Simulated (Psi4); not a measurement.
**wB97X-V/def2-SVPD run of BPH5F (SMILES F[BH2-][PH3+])**

What is the vertical electron affinity of BPH5F at wB97X-V/def2-SVPD? 

Program for the calculation: Psi4 1.11.

### 1 The structure to begin with

The species is BPH5F (8 atoms), meant as a singlet with charge 0. As SMILES, `F[BH2-][PH3+]`. The shape is that of a GFN2-xTB optimisation.

Bond lengths: F1–B2 1.396 Å, B2–P3 2.008 Å, B2–H4 1.186 Å, B2–H5 1.186 Å, P3–H6 1.389 Å, P3–H7 1.380 Å, P3–H8 1.379 Å. Some angles: F1–B2–P3 93.5°, F1–B2–H4 113.3°, F1–B2–H5 113.3°, P3–B2–H4 108.0°, P3–B2–H5 108.1°, B2–P3–H6 135.7°, B2–P3–H7 110.9°, B2–P3–H8 110.5°, H4–B2–H5 117.6°, H6–P3–H7 98.1°.

### 2 The energy at wB97X-V/def2-SVPD

Contents of bfh5p.in:

```
memory 1600 MB

molecule geom {
  0 1
  F     -0.434590    -0.328940    -1.682900
  B     -0.644170     0.647040    -0.706330
  P      0.444190    -0.325730     0.673100
  H     -1.766100     0.693720    -0.323350
  H     -0.102510     1.674270    -0.947190
  H      0.796430    -0.105030     1.997980
  H      1.699420    -0.627600     0.185640
  H      0.007330    -1.627730     0.803050
  symmetry c1
  no_reorient
  no_com
}

set {
  basis                def2-SVPD
  puream               true
  e_convergence        1e-09
  d_convergence        1e-08
  scf_type             pk
  dft_radial_points    99
  dft_spherical_points 590
}

energy('wb97x-v')
```

The run is started by

```
$ psi4 -n 1 bfh5p.in bfh5p.out
```

bfh5p.out:

```text
[...]
  Running in c1 symmetry.
[...]
  Nuclear repulsion =  106.588073293700049
[...]
  Multiplicity = 1
[...]
  Nalpha       = 17
  Nbeta        = 17
[...]
    Number of basis functions: 107
[...]
   @RKS iter   1:  -468.68356483031562   -4.06962e-01   3.84788e-03 ADIIS/DIIS
[...]
   @RKS iter  11:  -468.77806668730364   -3.75167e-12   3.43180e-09 DIIS
[...]
    Orbital Energies [Eh]
    ---------------------
    Doubly Occupied:
       1A    -77.128540     2A    -24.721014     3A     -6.857466
       4A     -6.722231     5A     -4.880641     6A     -4.880108
       7A     -4.876389     8A     -1.258826     9A     -0.841491
      10A     -0.646896    11A     -0.567216    12A     -0.561818
      13A     -0.533702    14A     -0.520402    15A     -0.516068
      16A     -0.401700    17A     -0.391120
[...]
  @RKS Final Energy:  -468.77806668730364
   => Energetics <=
    Nuclear Repulsion Energy =            106.5880732937000488
    One-Electron Energy =                -858.7221695436053324
    Two-Electron Energy =                 312.0186420740266726
    DFT Exchange-Correlation Energy =     -28.8017859292976901
    Empirical Dispersion Energy =           0.0000000000000000
    VV10 Nonlocal Energy =                  0.1391734178726687
    Total Energy =                       -468.7780666873036353
[...]
 Multipole Moments:
 ------------------------------------------------------------------------------------
     Multipole            Electronic (a.u.)      Nuclear  (a.u.)        Total (a.u.)
 ------------------------------------------------------------------------------------
 L = 1.  Multiply by 2.5417464519 to convert [e a0] to [Debye]
 Dipole X            :          0.5390872            0.3122961            0.8513833
 Dipole Y            :          8.2076147           -8.6995054           -0.4918907
 Dipole Z            :         14.4761791          -12.9731966            1.5029825
 Magnitude           :                                                    1.7960419
[...]
```

It took 3.5 min on 1 thread of Intel Xeon Platinum 8259CL at 2.50GHz (Skylake/Cascade Lake), shared host; peak memory 0.76 GiB.

### 3 The doublet anion at the same level

Contents of run.py:

```python
import numpy as np
from ase.calculators.psi4 import Psi4
from ase import Atoms

atoms = Atoms(['F', 'B', 'P', 'H', 'H', 'H', 'H', 'H'], positions=[
    [-0.434590, -0.328940, -1.682900],
    [-0.644170, 0.647040, -0.706330],
    [0.444190, -0.325730, 0.673100],
    [-1.766100, 0.693720, -0.323350],
    [-0.102510, 1.674270, -0.947190],
    [0.796430, -0.105030, 1.997980],
    [1.699420, -0.627600, 0.185640],
    [0.007330, -1.627730, 0.803050],
])
calc = Psi4(atoms=atoms, method='wb97x-v', basis='def2-SVPD', memory='1600MB', num_threads=1, charge=-1, multiplicity=2, label='calc', reference='uks')
calc.psi4.set_options({'puream': True, 'e_convergence': 1e-09, 'd_convergence': 1e-08, 'scf_type': 'pk', 'dft_radial_points': 99, 'dft_spherical_points': 590, 'maxiter': 200})
atoms.calc = calc

print(f'energy: {atoms.get_potential_energy():.6f} eV')
```

The run is started by

```
$ python run.py
```

calc.dat:

```text
[...]
  Running in c1 symmetry.
[...]
  Nuclear repulsion =  106.588073293700049
[...]
  Multiplicity = 2
[...]
  Nalpha       = 18
  Nbeta        = 17
[...]
    Number of basis functions: 107
[...]
   @UKS iter   1:  -468.46646731095137   -1.89865e-01   5.21010e-03 DIIS/ADIIS
[...]
   @UKS iter  26:  -468.71302841057701   -8.93579e-11   5.27360e-09 DIIS
[...]
   @S^2 Observed:                7.509042002E-01
[...]
    Orbital Energies [Eh]
    ---------------------
    Alpha Occupied:
       1A    -76.926442     2A    -24.566807     3A     -6.696174
       4A     -6.523010     5A     -4.680795     6A     -4.680779
       7A     -4.676709     8A     -1.105157     9A     -0.653091
      10A     -0.486927    11A     -0.396227    12A     -0.392780
      13A     -0.371761    14A     -0.345503    15A     -0.342535
      16A     -0.235092    17A     -0.234787    18A      0.062595
    Alpha Virtual:
      19A      0.207582    20A      0.250029    21A      0.257882
      22A      0.275320    23A      0.298361    24A      0.299007
      25A      0.302479    26A      0.321330    27A      0.331329
[...]
  @UKS Final Energy:  -468.71302841057701
   => Energetics <=
    Nuclear Repulsion Energy =            106.5880732937000488
    One-Electron Energy =                -864.6514102662847563
    Two-Electron Energy =                 318.0508823709350281
    DFT Exchange-Correlation Energy =     -28.8412638936821644
    Empirical Dispersion Energy =           0.0000000000000000
    VV10 Nonlocal Energy =                  0.1406900847547681
    Total Energy =                       -468.7130284105770102
[...]
 Multipole Moments:
 ------------------------------------------------------------------------------------
     Multipole            Electronic (a.u.)      Nuclear  (a.u.)        Total (a.u.)
 ------------------------------------------------------------------------------------
 L = 1.  Multiply by 2.5417464519 to convert [e a0] to [Debye]
 Dipole X            :         -1.2547293            1.2374212           -0.0173081
 Dipole Y            :         -0.5662173            0.2609300           -0.3052873
 Dipole Z            :         -4.2597179            3.7371037           -0.5226141
 Magnitude           :                                                    0.6054960
[...]
```

Standard output:

```text
Memory set to   1.490 GiB by Python driver.
  Threads set to 1 by Python driver.

  Memory set to   1.490 GiB by Python driver.
  Threads set to 1 by Python driver.
energy: -12754.331151 eV
```

Wall time 8.5 min (1 thread of Intel Xeon Platinum 8259CL at 2.50GHz (Skylake/Cascade Lake), shared host); peak memory 0.77 GiB.

### 4 Outcome

Level: wB97X-V/def2-SVPD.

| quantity | value |
| --- | --- |
| singlet BPH5F: total energy | -468.77807 Eh |
| singlet BPH5F: dipole moment | 4.57 D |
| singlet BPH5F: HOMO energy | -10.64 eV |
| singlet BPH5F: LUMO energy | 1.83 eV |
| singlet BPH5F: HOMO–LUMO gap | 12.48 eV |
| doublet anion: total energy | -468.71303 Eh |
| doublet anion: HOMO energy (highest over α and β) | 1.70 eV |
| doublet anion: LUMO energy (lowest over α and β) | 5.65 eV |
| doublet anion: ⟨S²⟩ | 0.751 |
| vertical electron affinity (to the doublet anion) | -1.770 eV |

**Reading.** The anion lies 1.77 eV (171 kJ/mol) above the neutral: the electron isn't bound at this level, and such a value depends on the basis. The HOMO (doublet anion) lies at positive energy, 1.70 eV; only total energies tell whether the electron is bound.
